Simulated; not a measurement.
Born–Oppenheimer molecular dynamics of H + H3N + H3N (9 atoms, charge 1, multiplicity 1). It starts from a relaxed structure.

These are results of an electronic-structure code, RKS LDA/def2-SVP, not measurements.

```yaml
ensemble: NVT, Langevin thermostat
time_step: 1 fs
steps_asked: 250
set_temperature: 300 K
friction: 0.005 /fs
seed: 150567
```

Frames 2 fs apart, positions in Å, forces in eV/Å.

Velocities at 140.0 fs (Å/ps):

```
N -4.15 0.68 1.84
H 0.88 -2.59 5.07
H 7.15 -1.09 8.93
H 23.10 -4.37 17.36
H -6.25 -0.05 3.24
N 2.52 0.41 -2.42
H -15.79 8.03 -3.96
H 2.20 2.52 3.35
H -2.59 12.62 9.41
```

```xyz
9
Properties=species:S:1:pos:R:3:forces:R:3 time_fs=140.0 energy_less_start_eV=0.196 T=96
N -0.114 -0.643 -1.157 -0.71 1.38 -0.38
H -0.987 -0.478 -1.706 0.23 -0.49 0.27
H 0.643 -0.237 -1.735 0.11 -0.01 0.17
H 0.088 -1.623 -1.007 -0.09 -1.03 -0.22
H -0.179 -0.109 0.003 0.69 0.25 -0.12
N 0.194 0.292 1.221 0.19 -0.11 0.45
H 1.162 -0.118 1.310 -0.78 0.29 0.29
H 0.268 1.302 1.466 -0.01 -0.17 -0.35
H -0.435 -0.107 1.951 0.38 -0.10 -0.12
9
Properties=species:S:1:pos:R:3:forces:R:3 time_fs=142.0 energy_less_start_eV=0.215 T=76
N -0.121 -0.640 -1.153 0.63 -0.22 0.30
H -0.982 -0.494 -1.694 -0.31 -0.44 -0.18
H 0.658 -0.241 -1.715 -0.16 0.03 0.17
H 0.130 -1.646 -0.982 -0.60 0.47 -0.46
H -0.181 -0.104 0.009 0.63 0.22 -0.17
N 0.199 0.294 1.218 -1.67 0.70 0.70
H 1.124 -0.099 1.310 0.95 -0.47 0.45
H 0.273 1.306 1.462 0.00 -0.21 -0.43
H -0.434 -0.085 1.965 0.53 -0.07 -0.37
9
Properties=species:S:1:pos:R:3:forces:R:3 time_fs=144.0 energy_less_start_eV=0.202 T=81
N -0.126 -0.639 -1.149 1.13 -0.82 0.69
H -0.981 -0.521 -1.690 -0.54 -0.30 -0.38
H 0.664 -0.243 -1.688 -0.12 0.13 -0.08
H 0.147 -1.652 -0.973 -0.74 0.88 -0.48
H -0.154 -0.091 0.005 0.35 0.08 -0.11
N 0.202 0.297 1.216 -1.36 0.55 0.36
H 1.121 -0.098 1.325 1.10 -0.49 0.43
H 0.278 1.302 1.444 0.04 0.21 -0.33
H -0.418 -0.068 1.964 0.14 -0.24 -0.11
9
Properties=species:S:1:pos:R:3:forces:R:3 time_fs=146.0 energy_less_start_eV=0.147 T=150
N -0.128 -0.641 -1.142 -0.02 0.11 0.15
H -0.998 -0.563 -1.702 0.17 -0.12 0.07
H 0.659 -0.232 -1.658 0.11 0.22 -0.46
H 0.132 -1.626 -0.983 -0.29 -0.24 -0.15
H -0.114 -0.071 -0.004 -0.04 -0.13 0.06
N 0.202 0.304 1.215 0.85 -0.39 0.02
H 1.155 -0.113 1.357 -0.50 0.32 0.15
H 0.277 1.302 1.420 0.12 0.63 -0.14
H -0.397 -0.062 1.958 -0.40 -0.41 0.31
9
Properties=species:S:1:pos:R:3:forces:R:3 time_fs=148.0 energy_less_start_eV=0.197 T=116
N -0.131 -0.641 -1.136 -0.90 1.05 -0.59
H -1.016 -0.615 -1.714 0.81 0.22 0.49
H 0.654 -0.211 -1.641 0.02 0.06 -0.57
H 0.104 -1.609 -0.999 0.28 -1.32 0.14
H -0.074 -0.064 -0.008 -0.40 -0.26 0.23
N 0.203 0.308 1.216 1.77 -0.68 0.24
H 1.174 -0.115 1.397 -1.15 0.69 -0.10
H 0.281 1.316 1.387 0.04 0.43 -0.02
H -0.386 -0.071 1.963 -0.46 -0.19 0.18
9
Properties=species:S:1:pos:R:3:forces:R:3 time_fs=150.0 energy_less_start_eV=0.173 T=149
N -0.135 -0.638 -1.132 0.03 -0.14 -0.56
H -1.009 -0.665 -1.706 0.37 0.56 0.24
H 0.653 -0.196 -1.650 -0.40 -0.29 -0.33
H 0.085 -1.639 -1.010 0.32 -0.16 0.07
H -0.047 -0.073 0.001 -0.57 -0.24 0.30
N 0.210 0.310 1.218 0.88 0.13 0.84
H 1.161 -0.084 1.434 -0.44 0.37 -0.08
H 0.290 1.349 1.348 -0.19 -0.58 0.01
H -0.394 -0.085 1.978 0.00 0.36 -0.48
9
Properties=species:S:1:pos:R:3:forces:R:3 time_fs=152.0 energy_less_start_eV=0.219 T=109
N -0.139 -0.636 -1.129 1.37 -1.47 0.00
H -0.991 -0.697 -1.683 -0.74 0.69 -0.42
H 0.640 -0.194 -1.676 -0.59 -0.45 -0.07
H 0.076 -1.677 -1.018 0.23 1.15 -0.02
H -0.046 -0.093 0.022 -0.44 -0.14 0.23
N 0.217 0.312 1.223 -0.70 0.77 0.65
H 1.136 -0.040 1.463 1.04 -0.31 0.20
H 0.291 1.363 1.311 -0.34 -0.83 0.08
H -0.403 -0.087 1.979 0.18 0.60 -0.65
9
Properties=species:S:1:pos:R:3:forces:R:3 time_fs=154.0 energy_less_start_eV=0.163 T=175
N -0.142 -0.638 -1.125 0.94 -1.64 0.17
H -0.999 -0.706 -1.667 -0.83 0.64 -0.41
H 0.609 -0.207 -1.701 -0.25 -0.20 -0.12
H 0.079 -1.675 -1.027 0.25 1.03 0.01
H -0.063 -0.117 0.054 -0.09 0.02 0.06
N 0.226 0.317 1.230 -0.59 0.17 -0.03
H 1.143 -0.015 1.496 1.06 -0.35 0.20
H 0.275 1.349 1.274 -0.30 -0.01 0.16
H -0.410 -0.067 1.953 -0.19 0.34 -0.03
9
Properties=species:S:1:pos:R:3:forces:R:3 time_fs=156.0 energy_less_start_eV=0.121 T=203
N -0.141 -0.644 -1.119 -1.11 -0.51 -0.30
H -1.033 -0.691 -1.666 0.27 0.48 0.35
H 0.566 -0.222 -1.724 0.38 0.30 -0.39
H 0.097 -1.637 -1.042 0.39 -0.52 0.11
H -0.083 -0.143 0.090 0.30 0.20 -0.12
N 0.233 0.322 1.238 0.92 -0.94 -0.30
H 1.184 -0.008 1.531 -0.44 0.17 -0.17
H 0.251 1.336 1.239 -0.14 0.87 0.13
H -0.424 -0.030 1.927 -0.57 -0.03 0.67
9
Properties=species:S:1:pos:R:3:forces:R:3 time_fs=158.0 energy_less_start_eV=0.150 T=175
N -0.142 -0.651 -1.113 -1.73 0.55 -0.65
H -1.056 -0.656 -1.655 0.73 0.09 0.71
H 0.531 -0.226 -1.752 0.48 0.47 -0.27
H 0.135 -1.614 -1.052 0.33 -1.42 0.08
H -0.091 -0.160 0.124 0.57 0.29 -0.25
N 0.242 0.325 1.244 0.86 -0.67 0.05
H 1.210 0.003 1.555 -1.12 0.39 -0.28
H 0.222 1.351 1.209 0.05 0.34 0.07
H -0.456 0.008 1.923 -0.17 -0.05 0.54
9
Properties=species:S:1:pos:R:3:forces:R:3 time_fs=160.0 energy_less_start_eV=0.124 T=184
N -0.147 -0.655 -1.109 0.18 -0.06 -0.66
H -1.052 -0.612 -1.616 -0.02 -0.28 0.29
H 0.517 -0.217 -1.783 -0.04 0.14 0.38
H 0.181 -1.637 -1.062 -0.36 -0.11 -0.09
H -0.081 -0.163 0.152 0.65 0.25 -0.33
N 0.251 0.326 1.249 -1.00 0.44 0.44
H 1.201 0.037 1.564 -0.40 0.11 0.05
H 0.192 1.373 1.186 0.26 -0.57 0.06
H -0.494 0.046 1.937 0.74 0.07 -0.13
9
Properties=species:S:1:pos:R:3:forces:R:3 time_fs=162.0 energy_less_start_eV=0.194 T=124
N -0.152 -0.658 -1.107 1.94 -0.65 -0.44
H -1.052 -0.579 -1.571 -0.86 -0.44 -0.18
H 0.503 -0.197 -1.799 -0.36 -0.15 0.73
H 0.212 -1.663 -1.079 -0.92 1.03 -0.16
H -0.052 -0.154 0.168 0.54 0.04 -0.37
N 0.258 0.328 1.255 -2.44 1.38 -0.01
H 1.178 0.078 1.579 0.97 -0.29 0.53
H 0.169 1.379 1.167 0.40 -0.80 0.05
H -0.497 0.082 1.944 0.73 -0.12 -0.13
```

Of the whole run (250 fs, mean temperature of the second half 190 K): The mean temperature of the second half is 37 % below the set value. A run of 0.25 ps of so small a system gives no equilibrium averages. Limits of this set-up: the dipole of an ion depends on the origin.

Time of the run: 2.1 min on 1 CPU thread of a shared host.
